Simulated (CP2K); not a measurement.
# C2H6Al (SMILES [CH3][Al][CH3]): PM6

What is the vertical electron affinity of C2H6Al at PM6? 

The results are computed with CP2K 2026.2.

2 further runs of the same task are left out: 2 set aside as unsound or not needed.

**1. The molecule**

The species is C2H6Al (9 atoms), meant as a doublet with charge 0. As SMILES, `[CH3][Al][CH3]`. The coordinates come from a PBE0-D4/def2-TZVP relaxation.

Bond lengths: C1–Al2 1.972 Å, Al2–C3 1.969 Å, C1–H4 1.095 Å, C1–H5 1.095 Å, C1–H6 1.095 Å, C3–H7 1.097 Å, C3–H8 1.097 Å, C3–H9 1.091 Å. Some angles: C1–Al2–C3 118.6°, Al2–C1–H4 111.5°, Al2–C1–H5 111.1°, Al2–C1–H6 111.0°, Al2–C3–H7 109.3°, Al2–C3–H8 109.4°, Al2–C3–H9 114.5°, H4–C1–H5 108.3°, H4–C1–H6 108.2°, H5–C1–H6 106.6°.

**2. The energy at PM6**

The input, calc.inp:

```
&GLOBAL
  PROJECT_NAME calc
  RUN_TYPE ENERGY
  PRINT_LEVEL MEDIUM
&END

&FORCE_EVAL
  METHOD Quickstep
  &DFT
    CHARGE 0
    MULTIPLICITY 2
    LSD T
    &QS
      METHOD PM6
      EPS_DEFAULT 1.0E-10
      &SE
        &COULOMB
          CUTOFF [angstrom] 50
          RC_RANGE [angstrom] 0
        &END
        &EXCHANGE
          CUTOFF [angstrom] 50
          RC_RANGE [angstrom] 0
        &END
      &END
    &END
    # isolated system
    &POISSON
      PERIODIC NONE
      POISSON_SOLVER ANALYTIC
    &END
    &SCF
      SCF_GUESS ATOMIC
      EPS_SCF 1.0E-07
      MAX_SCF 80
      ADDED_MOS 8
      &DIAGONALIZATION
        ALGORITHM STANDARD
      &END
      &MIXING
        METHOD DIRECT_P_MIXING
        ALPHA 0.4
      &END
    &END
    &PRINT
      &MOMENTS
        PERIODIC F
        REFERENCE COM
        MAX_MOMENT 1
      &END
      &MO ON
        ENERGIES T
        OCCUPATION_NUMBERS T
        NDIGITS 6
        &EACH
          QS_SCF 0
        &END
        ADD_LAST NUMERIC
      &END
      &HIRSHFELD OFF
      &END
    &END
  &END
  # atoms, cell and kinds
  &SUBSYS
    &CELL
      ABC [angstrom] 19.2 19.8 19.5
      PERIODIC NONE
    &END
    &COORD
      C      8.648850    10.974700     8.977250
      Al    10.190550    10.549600    10.130650
      C     10.336850     8.732700    10.876550
      H      7.991750    10.108600     8.849750
      H      8.977650    11.305000     7.986850
      H      8.058050    11.794100     9.399050
      H     10.374850     8.005900    10.056150
      H      9.437750     8.506200    11.462250
      H     11.208250     8.573800    11.513150
    &END
  &END
&END
```

On the command line:

```
$ OMP_NUM_THREADS=1 cp2k.psmp -i calc.inp > calc.out 2>&1
```

The program printed:

```text
CP2K| version string:                                       CP2K version 2026.2
[...]
 GLOBAL| Method name                                                        CP2K
[...]
 GLOBAL| Run type                                                         ENERGY
[...]
                             - Atoms:                                          9
[...]
                             - Spherical basis functions:                     23
[...]
 Number of electrons:                                                          9
[...]
     1 P_Mix/Diag. 0.40E+00    0.0     0.46830056        -8.7046543934 -8.70E+00
[...]
    19 DIIS/Diag.  0.55E-07    0.0     0.00000008       -13.8402743808 -2.81E-13
  *** SCF run converged in    19 steps ***
  Core-core repulsion energy [eV]:                            717.53433824824299
  Core Hamiltonian energy [eV]:                              -608.09093634700366
  Two-electron integral energy [eV]:                         -972.11284151544396
  Electronic energy [eV]:                                   -1094.14735710472564
  Total energy [eV]:                                         -376.61301885648265
  Atomic reference energy [eV]:                               377.77106602599457
  Heat of formation [kcal/mol]:                                26.70520425997232
[...]
 SE_DIPOLE| Moment [Debye]         -0.13630726      -0.20607022      -0.01359457
 SE_DIPOLE| Derivative [a.u.]       0.00000000       0.00000000       0.00000000
 ENERGY| Total FORCE_EVAL ( QS ) energy [hartree]            -13.840274380817341
[...]
```

It took 1.8 s on 1 thread of Intel Xeon at 2.50GHz (Skylake/Cascade Lake), shared host; peak memory 0.19 GiB.

**3. The singlet anion**

The input, qs.inp:

```
&GLOBAL
 PROJECT_NAME qs
 RUN_TYPE ENERGY
 PRINT_LEVEL MEDIUM
&END

&FORCE_EVAL
 METHOD QUICKSTEP
 &DFT
  CHARGE -1
  &QS
   METHOD PM6
   EPS_DEFAULT 1.0E-10
   &SE
    &COULOMB
     CUTOFF [angstrom] 50
     RC_RANGE [angstrom] 0
    &END
    &EXCHANGE
     CUTOFF [angstrom] 50
     RC_RANGE [angstrom] 0
    &END
   &END
  &END
  &POISSON
   PERIODIC NONE
   POISSON_SOLVER ANALYTIC
  &END
  &SCF
   SCF_GUESS ATOMIC
   EPS_SCF 1.0E-07
   MAX_SCF 80
   ADDED_MOS 8
   &DIAGONALIZATION
    ALGORITHM STANDARD
   &END
   &MIXING
    METHOD DIRECT_P_MIXING
    ALPHA 0.4
   &END
  &END
  &PRINT
   &MOMENTS
    PERIODIC F
    REFERENCE COM
    MAX_MOMENT 1
   &END
   &MO ON
    ENERGIES T
    OCCUPATION_NUMBERS T
    NDIGITS 6
    &EACH
     QS_SCF 0
    &END
    ADD_LAST NUMERIC
   &END
   &HIRSHFELD OFF
   &END
  &END
 &END
 &SUBSYS
  &CELL
   ABC 19.2 19.8 19.5
   PERIODIC NONE
  &END
  &COORD
   C      8.648850    10.974700     8.977250
   Al    10.190550    10.549600    10.130650
   C     10.336850     8.732700    10.876550
   H      7.991750    10.108600     8.849750
   H      8.977650    11.305000     7.986850
   H      8.058050    11.794100     9.399050
   H     10.374850     8.005900    10.056150
   H      9.437750     8.506200    11.462250
   H     11.208250     8.573800    11.513150
  &END
 &END
&END
```

On the command line:

```
$ OMP_NUM_THREADS=1 cp2k.psmp -i qs.inp > qs.out 2>&1
```

The program printed:

```text
CP2K| version string:                                       CP2K version 2026.2
[...]
 GLOBAL| Method name                                                        CP2K
[...]
 GLOBAL| Run type                                                         ENERGY
[...]
                             - Atoms:                                          9
[...]
                             - Spherical basis functions:                     23
[...]
 Number of electrons:                                                         18
[...]
     1 P_Mix/Diag. 0.40E+00    0.0     0.76651386        -7.7307995934 -7.73E+00
[...]
    20 DIIS/Diag.  0.77E-07    0.0     0.00000009       -13.8455960426 -2.49E-14
  *** SCF run converged in    20 steps ***
  Core-core repulsion energy [eV]:                            717.53433824824299
  Core Hamiltonian energy [eV]:                              -625.58480792962189
  Two-electron integral energy [eV]:                         -937.41471791134393
  Electronic energy [eV]:                                   -1094.29216688529391
  Total energy [eV]:                                         -376.75782863705081
  Atomic reference energy [eV]:                               377.77106602599457
  Heat of formation [kcal/mol]:                                23.36581112407432
[...]
 SE_DIPOLE| Moment [Debye]          1.75976243       1.67646398       0.54330931
 SE_DIPOLE| Derivative [a.u.]       0.00000000       0.00000000       0.00000000
 ENERGY| Total FORCE_EVAL ( QS ) energy [hartree]            -13.845596042564921
[...]
```

Run time: 1.6 s. Hardware: 1 thread of Intel Xeon at 2.50GHz (Skylake/Cascade Lake), shared host; peak memory 0.19 GiB.

**4. Results**

Level: PM6.

| quantity | value |
| --- | --- |
| doublet C2H6Al: total energy | -13.84027 Eh |
| doublet C2H6Al: dipole moment | 0.25 D |
| doublet C2H6Al: HOMO energy (highest over α and β) | -7.30 eV |
| doublet C2H6Al: LUMO energy (lowest over α and β) | 0.43 eV |
| doublet C2H6Al: heat of formation | 26.7 kcal/mol |
| singlet anion: total energy | -13.84560 Eh |
| singlet anion: HOMO energy | -0.63 eV |
| singlet anion: LUMO energy | 7.52 eV |
| singlet anion: HOMO–LUMO gap | 8.15 eV |
| singlet anion: heat of formation | 23.4 kcal/mol |
| vertical electron affinity (to the singlet anion) | 0.145 eV |

**Reading.** At fixed nuclei the extra electron is bound by 0.14 eV (3.3 kcal/mol). A minimal valence basis can't be trusted even for the sign of an electron affinity.
